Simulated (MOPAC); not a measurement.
# CH3ClN2 (SMILES [H]/N=C(/N)Cl): PM6-ORG

Wanted: a structure relaxation of CH3ClN2. Input form: an ASE script.

Program for the calculation: MOPAC 23.2.5.

10 further runs of the same task are left out: 10 set aside as unsound or not needed.

## Step 1: The structure to begin with

The species is CH3ClN2 (7 atoms), meant as a singlet with charge 0. As SMILES, `[H]/N=C(/N)Cl`. The coordinates come from a GFN2-xTB relaxation. This is one conformer, not always the lowest. The run starts from this shape.

Bond lengths: N1–C2 1.241 Å, C2–N3 1.342 Å, C2–Cl4 1.801 Å, N1–H5 1.008 Å, N3–H6 1.006 Å, N3–H7 1.004 Å. Angles: N1–C2–N3 124.5°, N1–C2–Cl4 124.8°, N3–C2–Cl4 110.6°, C2–N1–H5 118.5°, C2–N3–H6 117.2°, C2–N3–H7 119.7°, H6–N3–H7 119.5°.

## Step 2: A geometry optimisation at PM6-ORG

The input, mol.xyz:

```xyz
7

N     -0.617960     1.234060    -0.151730
C     -0.234210     0.053380    -0.147620
N      0.768620    -0.417690     0.609100
Cl    -0.975920    -1.273070    -1.114000
H     -1.411880     1.479770    -0.722720
H      1.333080     0.257640     1.095990
H      1.138270    -1.334100     0.430970
```

The input, run.py:

```python
from ase.calculators.mopac import MOPAC
from ase.optimize import BFGS
from ase.io import read

atoms = read("mol.xyz")
calc = MOPAC(label="job", method="PM6-ORG", task="1SCF GRADIENTS THREADS=1 AUX(PRECISION=6)", charge=0)
atoms.calc = calc
opt = BFGS(atoms, trajectory="opt.traj")
done = opt.run(fmax=0.05, steps=80)
print("converged:", done)
epot = atoms.get_potential_energy()
print("E =", round(epot, 6), "eV")
print("dipole (e A):", atoms.get_dipole_moment().round(4))
homo, lumo = calc.get_homo_lumo_levels()
print(f"HOMO {homo:.3f} eV, LUMO {lumo:.3f} eV, gap {lumo - homo:.3f} eV")
print("heat of formation (kcal/mol): %.4f" % (calc.get_final_heat_of_formation() / 0.0433641153))
print("final positions (A):")
for atom in atoms:
    print(f"{atom.symbol:2s} {atom.x:11.6f} {atom.y:11.6f} {atom.z:11.6f}")
```

Launch:

```
$ export ASE_MOPAC_COMMAND="mopac PREFIX.mop > /dev/null 2>&1"
$ python run.py
```

Output:

```text
Step          Energy          fmax
BFGS:    0         0.186404        3.733478
BFGS:    1         0.088330        3.249316
BFGS:    2         0.001455        1.007842
BFGS:    3        -0.011567        0.491383
BFGS:    4        -0.016990        0.226572
BFGS:    5        -0.019653        0.224879
BFGS:    6        -0.021858        0.197394
BFGS:    7        -0.023831        0.154022
BFGS:    8        -0.026364        0.177359
BFGS:    9        -0.028682        0.205382
BFGS:   10        -0.030566        0.134665
BFGS:   11        -0.031264        0.095892
BFGS:   12        -0.031550        0.081389
BFGS:   13        -0.032029        0.078446
BFGS:   14        -0.032264        0.055045
BFGS:   15        -0.032396        0.034323
converged: True
E = -0.032396 eV
dipole (e A): [0.4295 0.0585 0.1264]
HOMO -9.643 eV, LUMO -0.218 eV, gap 9.425 eV
heat of formation (kcal/mol): -0.7471
final positions (A):
N    -0.627029    1.261329   -0.185554
C    -0.221576    0.062534   -0.145450
N     0.737386   -0.442155    0.685622
Cl   -0.964928   -1.279411   -1.113955
H    -1.405076    1.461196   -0.704062
H     1.343160    0.199255    1.052196
H     1.138064   -1.262760    0.411194
```

The calculator wrote job.mop:

```
PM6-ORG 1SCF GRADIENTS THREADS=1 AUX(PRECISION=6) DISP RELSCF=0.0001 
Title: ASE calculation

 N  -0.627029186394837 1 1.2613292687198596 1 -0.18555391016443906 1
 C  -0.22157586497233045 1 0.06253442296839132 1 -0.14544999842403955 1
 N  0.7373861270491868 1 -0.442155222091983 1 0.6856217031259568 1
 Cl -0.964927985214174 1 -1.2794107335806357 1 -1.113955246346726 1
 H  -1.4050761320717748 1 1.4611964391654053 1 -0.7040620526489886 1
 H  1.34315950987106 1 0.19925539572724923 1 1.0521956421204544 1
 H  1.1380635377173178 1 -1.2627595870468546 1 0.41119387185953177 1
```

It took 1.7 s on 1 thread of Intel Xeon Platinum 8259CL at 2.50GHz (Skylake/Cascade Lake), shared host.

Steps, from the record of the run:

| step | energy from the first frame kept (eV) | largest force (eV/Å) |
| --- | --- | --- |
| 0 | 0.0000 | 3.7335 |
| 1 | -0.0981 | 3.2493 |
| 2 | -0.1849 | 1.0078 |
| 3 | -0.1980 | 0.4914 |
| 4 | -0.2034 | 0.2266 |
| 5 | -0.2061 | 0.2249 |
| 6 | -0.2083 | 0.1974 |
| 7 | -0.2102 | 0.1540 |
| 8 | -0.2128 | 0.1774 |
| 9 | -0.2151 | 0.2054 |
| 10 | -0.2170 | 0.1347 |
| 11 | -0.2177 | 0.0959 |
| 12 | -0.2180 | 0.0814 |
| 13 | -0.2184 | 0.0784 |
| 14 | -0.2187 | 0.0550 |
| 15 | -0.2188 | 0.0343 |

After the run. Bond lengths: N1–C2 1.266 Å, C2–N3 1.366 Å, C2–Cl4 1.814 Å, N1–H5 0.956 Å, N3–H6 0.955 Å, N3–H7 0.954 Å. Angles: N1–C2–N3 126.4°, N1–C2–Cl4 123.5°, N3–C2–Cl4 109.8°, C2–N1–H5 118.4°, C2–N3–H6 115.5°, C2–N3–H7 116.0°, H6–N3–H7 114.9°.

## Step 3: Summary of results

At PM6-ORG:

| quantity | value |
| --- | --- |
| total energy at the end | -28.95035 Eh |
| dipole moment | 2.17 D |
| HOMO energy | -9.64 eV |
| LUMO energy | -0.22 eV |
| HOMO–LUMO gap | 9.43 eV |
| dispersion energy | -50.36 kJ/mol |
| heat of formation | -0.7 kcal/mol |

In words: At the final geometry: Bond lengths: N1–C2 1.266 Å, C2–N3 1.366 Å, C2–Cl4 1.814 Å, N1–H5 0.956 Å, N3–H6 0.955 Å, N3–H7 0.954 Å. Angles: N1–C2–N3 126.4°, N1–C2–Cl4 123.5°, N3–C2–Cl4 109.8°, C2–N1–H5 118.4°, C2–N3–H6 115.5°, C2–N3–H7 116.0°, H6–N3–H7 114.9°. The optimisation took 15 steps and changed the energy by -0.219 eV.
